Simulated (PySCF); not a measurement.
# C₅H₉+: NMR shifts, electronic excitations and K edges in gas and solvents, part 2 of 2

PySCF 2.14.0. Atoms count from 0.

## 6. Ultraviolet spectrum: wB97X-D/def2-SVPD in tetrahydrofuran

What the job is given:

```
{"job": {"kind": "uv", "xc": "wB97X-D", "basis": "def2-SVPD", "solvent": "tetrahydrofuran", "nstates": 6, "ntriplets": 0}, "charge": 1, "multiplicity": 1}
C      2.438900    -0.389710    -0.063535
C      1.171496    -0.840267     0.127212
C      0.007351    -0.068654    -0.153218
C      0.037188     1.326025    -0.602844
C     -1.301329    -0.708860     0.014746
H      3.299204    -1.026593     0.167142
H      2.660442     0.608742    -0.451665
H      1.018985    -1.853223     0.511780
H      1.012230     1.703010    -0.926907
H     -0.306675     1.936833     0.257798
H     -0.724134     1.495384    -1.382041
H     -1.480664    -1.271523    -0.928636
H     -1.308003    -1.463098     0.815066
H     -2.128203     0.005745     0.119086
```

Level: TDDFT wB97X-D/def2-SVPD, vertical, IEF-PCM tetrahydrofuran (non-equilibrium linear response), core orbitals frozen in the response.

What it wrote:

```text
coarse grid: 11016 points
cycle   1  E = -195.4533829787  dE =  7.005e-01  |g| = 3.070e-01  |ddm| = 5.977e+00
cycle   2  E = -195.4711447314  dE = -1.776e-02  |g| = 2.253e-01  |ddm| = 1.266e+00
cycle   3  E = -195.4831774961  dE = -1.203e-02  |g| = 3.968e-02  |ddm| = 5.607e-01
cycle   4  E = -195.4835812158  dE = -4.037e-04  |g| = 1.998e-02  |ddm| = 2.098e-01
cycle   5  E = -195.4836862438  dE = -1.050e-04  |g| = 2.258e-03  |ddm| = 5.420e-02
cycle   6  E = -195.4836891233  dE = -2.879e-06  |g| = 1.242e-03  |ddm| = 2.080e-02
final grid: 104392 points
cycle   7  E = -195.5150914287  dE = -7.997e-05  |g| = 3.788e-03  |ddm| = 2.114e-01
cycle   8  E = -195.5150944533  dE = -3.025e-06  |g| = 2.261e-03  |ddm| = 3.680e-02
cycle   9  E = -195.5150957126  dE = -1.259e-06  |g| = 4.538e-04  |ddm| = 7.652e-03
cycle  10  E = -195.5150957854  dE = -7.280e-08  |g| = 1.609e-04  |ddm| = 4.238e-03
cycle  11  E = -195.5150957935  dE = -8.110e-09  |g| = 4.831e-05  |ddm| = 6.472e-04
cycle  12  E = -195.5150957945  dE = -1.041e-09  |g| = 1.889e-05  |ddm| = 2.205e-04
cycle  13  E = -195.5150957946  dE = -1.248e-10  |g| = 3.987e-06  |ddm| = 6.307e-05
converged SCF energy = -195.5150957946

Static polarisability (au): isotropic 78.429, principal 51.052 72.850 111.384

Singlet excitations
state   eV       nm        f      main configurations
  1   4.9793    249.0   0.46211   H->L 0.98
  2   5.3243    232.9   0.00123   H-1->L 0.89
  3   5.6288    220.3   0.00454   H-2->L 0.88
  4   6.2984    196.9   0.00402   H-4->L 0.56, H-3->L 0.32
  5   6.7095    184.8   0.03323   H-5->L 0.74, H-3->L 0.14
  6   6.8700    180.5   0.14455   H-3->L 0.50, H-4->L 0.28, H-5->L 0.20
```

Wall time 40 s (1 thread, shared host).

This run: HOMO -11.96 eV, LUMO -2.93 eV; lowest singlet 4.98 eV.

## 7. TDDFT and polarisability: wB97X-D/def2-SVPD in water

Same as in step 6 but for these lines:

```diff
@@ -1,2 +1,2 @@
-{"job": {"kind": "uv", "xc": "wB97X-D", "basis": "def2-SVPD", "solvent": "tetrahydrofuran", "nstates": 6, "ntriplets": 0}, "charge": 1, "multiplicity": 1}
+{"job": {"kind": "uv", "xc": "wB97X-D", "basis": "def2-SVPD", "solvent": "water", "nstates": 6, "ntriplets": 0}, "charge": 1, "multiplicity": 1}
 C      2.438900    -0.389710    -0.063535
```

With the program's defaults for keys left out, this is: TDDFT wB97X-D/def2-SVPD, vertical, IEF-PCM water (non-equilibrium linear response), core orbitals frozen in the response.

What it wrote:

```text
coarse grid: 11016 points
cycle   1  E = -195.4648186031  dE =  6.891e-01  |g| = 3.044e-01  |ddm| = 5.984e+00
cycle   2  E = -195.4826955463  dE = -1.788e-02  |g| = 2.194e-01  |ddm| = 1.278e+00
cycle   3  E = -195.4941065374  dE = -1.141e-02  |g| = 3.870e-02  |ddm| = 5.601e-01
cycle   4  E = -195.4944989460  dE = -3.924e-04  |g| = 1.897e-02  |ddm| = 2.205e-01
cycle   5  E = -195.4945939562  dE = -9.501e-05  |g| = 2.266e-03  |ddm| = 5.275e-02
cycle   6  E = -195.4945969779  dE = -3.022e-06  |g| = 1.241e-03  |ddm| = 2.234e-02
final grid: 104392 points
cycle   7  E = -195.5259892708  dE = -7.995e-05  |g| = 3.781e-03  |ddm| = 2.128e-01
cycle   8  E = -195.5259923146  dE = -3.044e-06  |g| = 2.242e-03  |ddm| = 3.821e-02
cycle   9  E = -195.5259935556  dE = -1.241e-06  |g| = 4.520e-04  |ddm| = 7.776e-03
cycle  10  E = -195.5259936300  dE = -7.443e-08  |g| = 1.506e-04  |ddm| = 4.515e-03
cycle  11  E = -195.5259936374  dE = -7.387e-09  |g| = 4.832e-05  |ddm| = 6.640e-04
cycle  12  E = -195.5259936384  dE = -1.046e-09  |g| = 1.777e-05  |ddm| = 2.328e-04
cycle  13  E = -195.5259936386  dE = -1.120e-10  |g| = 4.000e-06  |ddm| = 6.087e-05
converged SCF energy = -195.5259936386

Static polarisability (au): isotropic 83.497, principal 54.796 77.120 118.574

Singlet excitations
state   eV       nm        f      main configurations
  1   5.0056    247.7   0.45322   H->L 0.98
  2   5.3221    233.0   0.00131   H-1->L 0.89
  3   5.6293    220.2   0.00451   H-2->L 0.88
  4   6.3006    196.8   0.00381   H-4->L 0.57, H-3->L 0.31
  5   6.7097    184.8   0.02934   H-5->L 0.76, H-3->L 0.13
  6   6.8762    180.3   0.14430   H-3->L 0.52, H-4->L 0.28, H-5->L 0.18
```

It took 37 s on 1 thread, shared host.

In short: HOMO -11.40 eV, LUMO -2.36 eV; lowest singlet 5.01 eV.

## 8. K-edge absorption: BHandHLYP/aug-pcX-1+pcseg-1

Same as in step 7 but for these lines:

```diff
@@ -1,2 +1,2 @@
-{"job": {"kind": "uv", "xc": "wB97X-D", "basis": "def2-SVPD", "solvent": "water", "nstates": 6, "ntriplets": 0}, "charge": 1, "multiplicity": 1}
+{"job": {"kind": "xas", "xc": "BHandHLYP", "basis": {"default": "aug-pcX-1", "H": "pcseg-1"}}, "charge": 1, "multiplicity": 1}
 C      2.438900    -0.389710    -0.063535
```

Level: core-valence-separated TDA BHandHLYP/aug-pcX-1 H:pcseg-1, K edges, non-relativistic, gas phase.

What it wrote:

```text
coarse grid: 11016 points
cycle   1  E = -195.4120354373  dE =  7.775e-01  |g| = 3.489e-01  |ddm| = 4.463e+00
cycle   2  E = -195.4302743026  dE = -1.824e-02  |g| = 2.798e-01  |ddm| = 8.630e-01
cycle   3  E = -195.4477204075  dE = -1.745e-02  |g| = 6.702e-02  |ddm| = 3.383e-01
cycle   4  E = -195.4486162901  dE = -8.959e-04  |g| = 3.594e-02  |ddm| = 1.180e-01
cycle   5  E = -195.4489500879  dE = -3.338e-04  |g| = 2.444e-03  |ddm| = 4.090e-02
cycle   6  E = -195.4489524486  dE = -2.361e-06  |g| = 1.476e-03  |ddm| = 5.789e-03
final grid: 104392 points
cycle   7  E = -195.4853374179  dE = -6.279e-05  |g| = 3.270e-03  |ddm| = 5.536e-02
cycle   8  E = -195.4853383613  dE = -9.435e-07  |g| = 2.369e-03  |ddm| = 7.131e-03
cycle   9  E = -195.4853397084  dE = -1.347e-06  |g| = 3.756e-04  |ddm| = 2.728e-03
cycle  10  E = -195.4853397308  dE = -2.247e-08  |g| = 2.293e-04  |ddm| = 6.320e-04
cycle  11  E = -195.4853397438  dE = -1.299e-08  |g| = 2.744e-05  |ddm| = 2.550e-04
cycle  12  E = -195.4853397440  dE = -1.804e-10  |g| = 8.202e-06  |ddm| = 4.033e-05
converged SCF energy = -195.4853397440

C K edge
   eV          f      from atoms
  280.694   0.07146   C0
  281.088   0.08716   C2
  281.796   0.00556   C1
  281.984   0.00239   C4
  282.036   0.00171   C3
  284.117   0.06263   C1
  286.604   0.01848   C4
  286.722   0.01176   C3
  286.819   0.01728   C4
  287.023   0.01221   C3
  287.298   0.03477   C3
  287.402   0.02050   C1
  287.410   0.04361   C4
  287.438   0.00673   C0
  287.617   0.03252   C3
  287.835   0.01889   C4
  288.275   0.00732   C4
  288.379   0.00503   C1 C0
  288.396   0.01125   C0 C1
  288.496   0.02456   C3
  288.505   0.00997   C4
  288.567   0.00356   C3
  288.585   0.03654   C0
  288.699   0.00755   C2
```

It took 34 s on 1 thread, shared host.

## 9. Run by run: NMR shifts

Shifts (ppm) of some atoms, chosen among heavy atoms and hydrogens apart, means over like atoms, with basis size and wall time:

```tsv
run	C2	C0	C1	C3	H6	H5	H7	functions	time
PBE0/pcSseg-1 in tetrahydrofuran	277.5	191.8	149.9	41.0	8.99	8.64	8.07	130	28 s
PBE0/pcSseg-1 in water	277.9	191.9	150.1	41.2	9.00	8.62	8.08	130	27 s
```

The continuum's effect on the ground state:

```tsv
solvent	ε	polarisation energy (Eh)
tetrahydrofuran	7.43	-0.0780
water	78.36	-0.0890
```

## 10. Run by run: electronic excitations

Excitations and ground-state properties, with basis size and wall time:

```tsv
run	lowest singlet (eV)	brightest (eV)	f	gap (eV)	α (Å³)	functions	time
wB97X-D/def2-SVPD	5.17	5.17	0.389	9.03	8.91	172	47 s
wB97X-D/def2-SVPD in tetrahydrofuran	4.98	4.98	0.462	9.04	11.62	172	40 s
wB97X-D/def2-SVPD in water	5.01	5.01	0.453	9.04	12.37	172	37 s
```

The continuum's effect on the ground state:

```tsv
solvent	ε	polarisation energy (Eh)
tetrahydrofuran	7.43	-0.0780
water	78.36	-0.0890
```

## 11. Outcome

This closing draws on all 2 parts.

| quantity | value |
| --- | --- |
| point group | C1 |
| rotational constants (main isotopes) | 8.23, 3.93, 2.75 GHz |
| ¹³C shifts against TMS (PBE0/pcSseg-1, tetrahydrofuran, means over atoms taken as alike) | 277.5, 191.8, 149.9, 41.0 ppm |
| ¹H shifts against TMS (PBE0/pcSseg-1, tetrahydrofuran, means over atoms taken as alike) | 8.99, 8.64, 8.07, 3.57 ppm |
| lowest singlet (wB97X-D/def2-SVPD) | 5.17 eV (240 nm), f = 0.389 |
| C K edge | first line 280.69 eV, strongest 281.09 eV (f = 0.087) |
| range of the shift of C2 | 277.5 to 277.9 ppm |
| range of the lowest singlet | 4.98 to 5.17 eV |

**Reading.** Relaxing lowered the energy by 0.059 eV in 6 steps; the close pair that moved most is C0–H5, from 1.079 to 1.095 Å. No frequency check was run at this level, so the end point may be a saddle. C2 (carbocation centre) lies farthest downfield among carbon, at 277.5 ppm; the empty p orbital gives low-energy magnetic excitations and strong deshielding. At PBE0/pcSseg-1: Shielding is most anisotropic at C2 (span 396 ppm, paramagnetic term -356 ppm). The lowest singlet, at 5.17 eV, is HOMO→LUMO 0.97 and is bright. At the C edge the strongest single line lifts a 1s electron of C2 into LUMO (weight 0.86), 0.4 eV above the first line. Absolute edge energies from this method are off by several eV; spacings are better. In ppm, C2 moves most: its shift spreads over 0.4 ppm, from 277.5 (PBE0/pcSseg-1 in tetrahydrofuran) to 277.9 (PBE0/pcSseg-1 in water). Part of that comes from the computed reference. The continuum holds electrostatics alone: no hydrogen bonds to the solvent, and the gas-phase geometry is kept. The lowest singlet runs from 4.98 eV (wB97X-D/def2-SVPD in tetrahydrofuran) to 5.17 eV (wB97X-D/def2-SVPD), while the orbital gap spans 9.03 to 9.04 eV. The lowest state need not be the same one in every run.
